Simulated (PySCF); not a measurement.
# HBS (hydrogen boron sulfide) at BHLYP/def2-TZVPPD

What is the energy change on altering one bond length of HBS (hydrogen boron sulfide) at BHLYP/def2-TZVPPD? 

Program for the calculation: PySCF 2.14.0.

1 further run of the same task is left out (set aside as unsound or not needed). Runs told in other sessions of the task aren't counted.

## 1. The molecule

HBS: 3 atoms, total charge 0, spin state singlet. As SMILES, `B=S`. The shape is that of a GFN2-xTB optimisation.

Bond lengths: B1–S2 1.592 Å, B1–H3 1.144 Å. Angles: S2–B1–H3 179.9°.

## 2. The energy at BHLYP/def2-TZVPPD

geometry.xyz reads:

```xyz
3
BHS
B     -0.041030    -0.016100     0.142540
S      0.395320     0.146510    -1.379660
H     -0.354300    -0.130410     1.237110
```

input.py reads:

```python
from pyscf import gto, dft

mol = gto.M(
    atom='geometry.xyz',
    verbose=3,
    charge=0,
    basis='def2-tzvppd',
    max_memory=1860,
)

calc0 = dft.RKS(mol, xc='bhandhlyp')
calc0.grids.level = 5
calc0.conv_tol = 1e-10
calc0.kernel()
if not calc0.converged:
    calc0 = calc0.newton().run(calc0.mo_coeff, calc0.mo_occ)

energy = calc0.e_tot
print(f'total energy: {energy:.8f} hartree')
```

Started as:

```
$ OMP_NUM_THREADS=1 python input.py
```

The program printed:

```text
converged SCF energy = -423.656304835898
total energy: -423.65630484 hartree
```

Run time: 8.4 s. Hardware: 1 thread of Arm Neoverse V1, shared host; peak memory 0.51 GiB.

## 3. The distorted shape

run.py reads:

```python
from pyscf import gto, dft

mol = gto.Mole()
mol.atom = '''
B      0.011276     0.001982    -0.040945
S      0.835858     0.309271    -2.917486
H     -0.669530    -0.246439     2.337799
'''
mol.max_memory = 1860
mol.basis = 'def2-tzvppd'
mol.unit = 'bohr'
mol.charge = 0
mol.verbose = 3
mol.build()

calc0 = dft.RKS(mol, xc='bhandhlyp')
calc0.grids.level = 5
calc0.conv_tol = 1e-10
calc0.kernel()
if not calc0.converged:
    calc0 = calc0.newton().run(calc0.mo_coeff, calc0.mo_occ)

e_final = calc0.e_tot
print('E(%s) = %.9f' % ('BHLYP', e_final))
```

Started as:

```
$ OMP_NUM_THREADS=1 python run.py
```

The program printed:

```text
converged SCF energy = -423.646926557301
E(BHLYP) = -423.646926557
```

Run time: 8.4 s. Hardware: 1 thread of Arm Neoverse V1, shared host; peak memory 0.51 GiB.

## 4. Results

Level: BHLYP/def2-TZVPPD.

| quantity | value |
| --- | --- |
| first shape: total energy | -423.65630 Eh |
| first shape: dipole moment | 1.62 D |
| first shape: HOMO energy | -9.47 eV |
| first shape: LUMO energy | -0.25 eV |
| first shape: HOMO–LUMO gap | 9.22 eV |
| distorted shape: total energy | -423.64693 Eh |
| distorted shape: dipole moment | 1.55 D |
| distorted shape: HOMO energy | -9.52 eV |
| distorted shape: LUMO energy | -0.27 eV |
| distorted shape: HOMO–LUMO gap | 9.25 eV |
| energy change with the B1–H3 bond stretched from 1.144 to 1.316 Å | 0.255 eV |

In words: With the B1–H3 bond stretched from 1.144 to 1.316 Å the energy rises by 0.26 eV (24.6 kJ/mol). The first shape isn't relaxed at this level, so the change isn't measured from a minimum. Mulliken charges (first shape) run from -0.29 on S2 to +0.22 on B1; in a basis this large or diffuse they mean little.
